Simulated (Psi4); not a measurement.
# C4H6O2 (methyl acrylate): M06-2X/6-31G(d) (spherical functions)

What is the vertical ionisation energy of C4H6O2 (methyl acrylate) at M06-2X/6-31G* (spherical functions)? 

The results are computed with Psi4 1.11.

### 1 The structure to begin with

C4H6O2: 12 atoms, total charge 0, spin state singlet. SMILES: `C=CC(=O)OC`. The shape is that of a PBE0-D4/def2-TZVP optimisation. This is one conformer, not always the lowest.

Bond lengths: C1–C2 1.325 Å, C2–C3 1.478 Å, C3–O4 1.203 Å, C3–O5 1.341 Å, O5–C6 1.423 Å, C1–H7 1.084 Å, C1–H8 1.083 Å, C2–H9 1.084 Å, C6–H10 1.091 Å, C6–H11 1.088 Å, C6–H12 1.091 Å. Some angles: C1–C2–C3 120.5°, C2–C3–O4 125.8°, C2–C3–O5 110.7°, O4–C3–O5 123.5°, C3–O5–C6 115.1°, C1–C2–H9 122.5°, C3–C2–H9 117.0°, C2–C1–H7 120.1°, C2–C1–H8 121.6°, O5–C6–H10 110.6°.

### 2 Energy and gradient at M06-2X/6-31G(d) (spherical functions)

The input, c4h6o2.dat:

```
memory 1600 MB

molecule molecule1 {
  0 1
  C
  C 1 1.325483
  C 2 1.478302 1 120.54962
  O 3 1.203378 2 125.78177 1 -0.02447
  O 3 1.340807 4 123.54472 2 179.99543
  C 5 1.422506 3 115.11199 4 0.00559
  H 1 1.084479 2 120.08615 3 0.01049
  H 1 1.083116 7 118.31838 2 -179.99542
  H 2 1.083754 1 122.47064 8 -0.00057
  H 6 1.091037 5 110.59856 3 60.11018
  H 6 1.08772 10 110.51664 5 -116.98374
  H 6 1.091087 11 110.51587 10 120.33865
  units angstrom
  symmetry c1
}

set {
  basis 6-31G*
  puream true
  e_convergence 1e-09
  d_convergence 1e-08
  scf_type pk
  dft_radial_points 99
  dft_spherical_points 590
}

result, w = gradient("m06-2x", return_wfn=True)
oeprop(w, "LOWDIN_CHARGES", "MAYER_INDICES", "WIBERG_LOWDIN_INDICES", title="M06-2X")
```

Started as:

```sh
$ psi4 -n 1 c4h6o2.dat c4h6o2.out
```

c4h6o2.out:

```text
Psi4 1.11 release

gradient() will perform analytic gradient computation.

   => Loading Basis Set <=

    Name: 6-31G*
    Role: ORBITAL
    Keyword: BASIS

         ---------------------------------------------------------
                                   SCF
                              RKS Reference
                        1 Threads,   1525 MiB Core
         ---------------------------------------------------------

  ==> Geometry <==

    Molecular point group: c1
    Full point group: C1

    Geometry (in Angstrom), charge = 0, multiplicity = 1:

       Center              X                  Y                   Z               Mass
    ------------   -----------------  -----------------  -----------------  -----------------
         C           -0.000097564779     1.198213156989    -2.155061995374    12.000000000000
         C           -0.000097564779     1.198213156989    -0.829578995374    12.000000000000
         C           -0.000097564779    -0.074884696827    -0.078181192734    12.000000000000
[... 8 lines of this table left out ...]
         H           -0.887209213851    -1.614500429863     1.864640043926     1.007825032230

  Running in c1 symmetry.

  Rotational constants: A =      0.34750  B =      0.07845  C =      0.06478 [cm^-1]
  Rotational constants: A =  10417.73762  B =   2351.83564  C =   1942.04311 [MHz]
  Nuclear repulsion =  228.790826095105643

  Charge       = 0
  Multiplicity = 1
  Electrons    = 46
  Nalpha       = 23
  Nbeta        = 23

  ==> Algorithm <==

  SCF Algorithm Type is PK.
  DIIS enabled.
  MOM disabled.
  Fractional occupation disabled.
  Guess Type is SAD.
  Energy threshold   = 1.00e-09
  Density threshold  = 1.00e-08
  Integral threshold = 1.00e-12

  ==> Primary Basis <==

  Basis Set: 6-31G*
    Blend: 6-31G*
    Number of shells: 48
    Number of basis functions: 96
    Number of Cartesian functions: 102
    Spherical Harmonics?: true
    Max angular momentum: 2

  ==> DFT Potential <==

   => LibXC <=

    Version 7.1.2

   => Composite Functional: M06-2X <=

    Deriv               =              1
    GGA                 =           TRUE
    Meta                =           TRUE

    Exchange Hybrid     =           TRUE
    MP2 Hybrid          =          FALSE

   => Exchange Functionals <=

    1.0000   XC_HYB_MGGA_X_M06_2X

   => Exact (HF) Exchange <=

    0.5400               HF

   => Correlation Functionals <=

    1.0000   XC_MGGA_C_M06_2X

   => LibXC Density Thresholds  <==

    XC_MGGA_C_M06_2X:  1.00E-12
    XC_HYB_MGGA_X_M06_2X:  1.00E-15

   => Molecular Quadrature <=

    Radial Scheme          =       TREUTLER
    Pruning Scheme         =           NONE
    Nuclear Scheme         =       TREUTLER

    Blocking Scheme        =         OCTREE
    BS radius alpha        =              1
    Pruning alpha          =              1
    Radial Points          =             99
    Spherical Points       =            590
    Total Points           =         654552
    Total Blocks           =           4609
    Max Points             =            256
    Max Functions          =             94
    Weights Tolerance      =       1.00E-15

  ==> Integral Setup <==

  Using in-core PK algorithm.
   Calculation information:
      Number of atoms:                  12
      Number of AO shells:              48
      Number of primitives:            114
      Number of atomic orbitals:       102
      Number of basis functions:        96

      Integral cutoff                 1.00e-12
      Number of threads:                 1

  Performing in-core PK
  Using 21682992 doubles for integral storage.
  We computed 604655 shell quartets total.
  Whereas there are 692076 unique shell quartets.

  ==> DiskJK: Disk-Based J/K Matrices <==

    J tasked:                  Yes
    K tasked:                  Yes
    wK tasked:                  No
    Memory [MiB]:              648
    Schwarz Cutoff:          1E-12

  Cached 12.5% of DFT collocation blocks in 0.437 [GiB].

  Minimum eigenvalue in the overlap matrix is 3.1105892925E-03.
  Reciprocal condition number of the overlap matrix is 6.5773091508E-04.
    Using symmetric orthogonalization.

  ==> Pre-Iterations <==

  SCF Guess: Superposition of Atomic Densities via on-the-fly atomic UHF (no occupation information).

   -------------------------
    Irrep   Nso     Nmo
   -------------------------
     A         96      96
   -------------------------
    Total      96      96
   -------------------------

  ==> Iterations <==

                        Total Energy        Delta E     RMS |[F,P]|

   @RKS iter SAD:  -305.57019859240842   -3.05570e+02   0.00000e+00
   @RKS iter   1:  -306.13218547732765   -5.61987e-01   6.79574e-03 ADIIS/DIIS
   @RKS iter   2:  -306.13992983970672   -7.74436e-03   7.27889e-03 ADIIS/DIIS
   @RKS iter   3:  -306.31748363071051   -1.77554e-01   1.63254e-03 ADIIS/DIIS
   @RKS iter   4:  -306.32749922266930   -1.00156e-02   3.45599e-04 ADIIS/DIIS
   @RKS iter   5:  -306.32788774926900   -3.88527e-04   1.29227e-04 ADIIS/DIIS
   @RKS iter   6:  -306.32795125535438   -6.35061e-05   3.28182e-05 DIIS
   @RKS iter   7:  -306.32795601854122   -4.76319e-06   1.01331e-05 DIIS
   @RKS iter   8:  -306.32795659505769   -5.76516e-07   3.23076e-06 DIIS
   @RKS iter   9:  -306.32795666175628   -6.66986e-08   9.23305e-07 DIIS
   @RKS iter  10:  -306.32795666590704   -4.15076e-09   4.96606e-07 DIIS
   @RKS iter  11:  -306.32795666712167   -1.21463e-09   5.19963e-08 DIIS
   @RKS iter  12:  -306.32795666713969   -1.80194e-11   1.96190e-08 DIIS
   @RKS iter  13:  -306.32795666714208   -2.38742e-12   4.46350e-09 DIIS
  Energy and wave function converged.

  ==> Post-Iterations <==

   Electrons on quadrature grid:
      Ntotal   =   45.9999996656 ; deviation = -3.344e-07

    Orbital Energies [Eh]
    ---------------------

    Doubly Occupied:

       1A    -19.680479     2A    -19.623520     3A    -10.673149
       4A    -10.590931     5A    -10.558380     6A    -10.556513
       7A     -1.232416     8A     -1.135152     9A     -0.895684
[... 4 lines of this table left out ...]
      22A     -0.348479    23A     -0.341264

    Virtual:

      24A     -0.000020    25A      0.142515    26A      0.160336
      27A      0.165132    28A      0.191966    29A      0.193042
      30A      0.210845    31A      0.225370    32A      0.244452
[... 20 lines of this table left out ...]
      93A      2.862306    94A      3.016644    95A      3.191018
      96A      3.223530

    Final Occupation by Irrep:
              A
    DOCC [    23 ]
    NA   [    23 ]
    NB   [    23 ]

  @RKS Final Energy:  -306.32795666714208

   => Energetics <=

    Nuclear Repulsion Energy =            228.7908260951056434
    One-Electron Energy =                -869.4587178913687922
    Two-Electron Energy =                 354.1031467583126187
    DFT Exchange-Correlation Energy =     -19.7632116291915523
    Empirical Dispersion Energy =           0.0000000000000000
    VV10 Nonlocal Energy =                  0.0000000000000000
    Total Energy =                       -306.3279566671420753

Computation Completed

Properties will be evaluated at   0.000000,   0.000000,   0.000000 [a0]

Properties computed using the SCF density matrix

 Multipole Moments:

 ------------------------------------------------------------------------------------
     Multipole            Electronic (a.u.)      Nuclear  (a.u.)        Total (a.u.)
 ------------------------------------------------------------------------------------

 L = 1.  Multiply by 2.5417464519 to convert [e a0] to [Debye]
 Dipole X            :         -0.0006213            0.0009856            0.0003643
 Dipole Y            :         -0.0742341            0.5638579            0.4896239
 Dipole Z            :         -0.7773417            1.0752548            0.2979131
 Magnitude           :                                                    0.5731351

 ------------------------------------------------------------------------------------

	total time  =         52 seconds =       0.87 minutes

         ------------------------------------------------------------
                                   SCF GRAD
         ------------------------------------------------------------

  ==> Geometry <==

    Molecular point group: c1
    Full point group: C1

    Geometry (in Angstrom), charge = 0, multiplicity = 1:

       Center              X                  Y                   Z               Mass
    ------------   -----------------  -----------------  -----------------  -----------------
         C           -0.000097564779     1.198213156989    -2.155061995374    12.000000000000
         C           -0.000097564779     1.198213156989    -0.829578995374    12.000000000000
         C           -0.000097564779    -0.074884696827    -0.078181192734    12.000000000000
[... 8 lines of this table left out ...]
         H           -0.887209213851    -1.614500429863     1.864640043926     1.007825032230

  Nuclear repulsion =  228.790826095105643

  ==> Basis Set <==

  Basis Set: 6-31G*
    Blend: 6-31G*
    Number of shells: 48
    Number of basis functions: 96
    Number of Cartesian functions: 102
    Spherical Harmonics?: true
    Max angular momentum: 2

  ==> DirectJKGrad: Integral-Direct SCF Gradients <==

    Gradient:                    1
    J tasked:                  Yes
    K tasked:                  Yes
    wK tasked:                  No
    Integrals threads:           1
    Schwarz Cutoff:          1E-12

  ==> DFT Potential <==

   => LibXC <=

    Version 7.1.2

   => Composite Functional: M06-2X <=

    Deriv               =              1
    GGA                 =           TRUE
    Meta                =           TRUE

    Exchange Hybrid     =           TRUE
    MP2 Hybrid          =          FALSE

   => Exchange Functionals <=

    1.0000   XC_HYB_MGGA_X_M06_2X

   => Exact (HF) Exchange <=

    0.5400               HF

   => Correlation Functionals <=

    1.0000   XC_MGGA_C_M06_2X

   => LibXC Density Thresholds  <==

    XC_MGGA_C_M06_2X:  1.00E-12
    XC_HYB_MGGA_X_M06_2X:  1.00E-15

   => Molecular Quadrature <=

    Radial Scheme          =       TREUTLER
    Pruning Scheme         =           NONE
    Nuclear Scheme         =       TREUTLER

    Blocking Scheme        =         OCTREE
    BS radius alpha        =              1
    Pruning alpha          =              1
    Radial Points          =             99
    Spherical Points       =            590
    Total Points           =         654552
    Total Blocks           =           4609
    Max Points             =            256
    Max Functions          =             94
    Weights Tolerance      =       1.00E-15

  -Total Gradient:
     Atom            X                  Y                   Z
    ------   -----------------  -----------------  -----------------
       1        0.000008639957     0.000936360268     0.003975202801
       2       -0.000010620567    -0.005284567848    -0.002015219138
       3        0.000020338306    -0.002643314678    -0.002175413091
[... 8 lines of this table left out ...]
      12        0.000853089286     0.000324654049     0.000510673458

	total time  =          9 seconds =       0.15 minutes

Properties will be evaluated at   0.000000,   0.000000,   0.000000 [a0]

Properties computed using the M06-2X density matrix

  Lowdin Charges: (a.u.)
   Center  Symbol    Alpha    Beta     Spin     Total
       1     C     3.10354  3.10354  0.00000 -0.20708
       2     C     3.08884  3.08884  0.00000 -0.17768
       3     C     2.92876  2.92876  0.00000  0.14248
[... 8 lines of this table left out ...]
      12     H     0.43235  0.43235  0.00000  0.13529

  Total alpha = 23.00000, Total beta = 23.00000, Total charge =  0.00000

  Mayer Bond Indices:

  Irrep: 1 Size: 12 x 12

                 1                   2                   3                   4                   5

    1     0.00000000000000     1.91302973312547     0.02475204743126     0.04630829523953     0.01745223723056
    2     1.91302973312547     0.00000000000000     1.02940397584048    -0.00776069370412    -0.00561618181593
    3     0.02475204743126     1.02940397584048     0.00000000000000     1.88476719459996     1.02007981322777
[... 8 lines of this table left out ...]
   12     0.00072788664683     0.00048717262472     0.00128868673266     0.00975198457595     0.00046771606179

                 6                   7                   8                   9                  10

    1     0.00219529581430     0.92322393887916     0.93507937940012    -0.01163861839238     0.00072219264958
    2     0.01225943038284    -0.00807560634324    -0.00437553834276     0.92130100882957     0.00049329242909
    3     0.00700803512150     0.00204001020882     0.00699185371033    -0.00163341048829     0.00127851135886
[... 8 lines of this table left out ...]
   12     0.93659694160900     0.00000579810492    -0.00000069450302     0.00006754279411    -0.01127071056926

                11                  12

    1     0.00021293931001     0.00072788664683
    2     0.00039758081703     0.00048717262472
    3     0.00580575354915     0.00128868673266
[... 8 lines of this table left out ...]
   12    -0.01037501275670     0.00000000000000

  Atomic Valences:

 #  #
 Irrep: 1
      1:    3.852065327334432
      2:    3.851544173843152
      3:    3.981782471292484
      4:    2.053517485401926
      5:    1.956354682903084
      6:    3.729145470382204
      7:    0.933561878922139
      8:    0.933711490297241
      9:    0.929475829601108
     10:    0.927775984350185
     11:    0.929330589797317
     12:    0.927747311321003

  Wiberg Bond Indices using Orthogonal Lowdin Orbitals:

  Irrep: 1 Size: 12 x 12

                 1                   2                   3                   4                   5

    1     0.00000000000000     2.03741196279670     0.09329067662527     0.05334707088882     0.02736013416446
    2     2.03741196279670     0.00000000000000     1.06227500734382     0.08883901225824     0.06977907483307
    3     0.09329067662527     1.06227500734382     0.00000000000000     2.20147479440503     1.35648603747157
[... 8 lines of this table left out ...]
   12     0.00080295713409     0.00057313314160     0.00777014684958     0.00750795441215     0.02827781242271

                 6                   7                   8                   9                  10

    1     0.00279055624451     0.91943228084095     0.92826136624732     0.03552994836605     0.00079880077373
    2     0.01600162040679     0.03715063492823     0.04099846511941     0.89477304962114     0.00057740571854
    3     0.06703603225666     0.00719540439345     0.01237072776516     0.03339247558002     0.00778772431074
[... 8 lines of this table left out ...]
   12     0.94358216486460     0.00000333019411     0.00000568111786     0.00006985878129     0.00757056442948

                11                  12

    1     0.00016320337197     0.00080295713409
    2     0.00040793771846     0.00057313314160
    3     0.00888434373365     0.00777014684958
[... 8 lines of this table left out ...]
   12     0.00851761902931     0.00000000000000

  Atomic Valences:

 #  #
 Irrep: 1
      1:    4.099188957453864
      2:    4.248787303886004
      3:    4.857963370734945
      4:    2.598924620256446
      5:    2.850020571001624
      6:    4.074285122354364
      7:    0.999415581164771
      8:    0.997568281867594
      9:    0.996520310804893
     10:    1.004716293943815
     11:    1.004011079675536
     12:    1.004681222376764

    Psi4 run time: 0:01:00.49
```

Wall time 62 s (1 thread of Intel Xeon Platinum 8488C (Sapphire Rapids), shared host); peak memory 0.87 GiB.

(Part 1 of 2 ends here.)
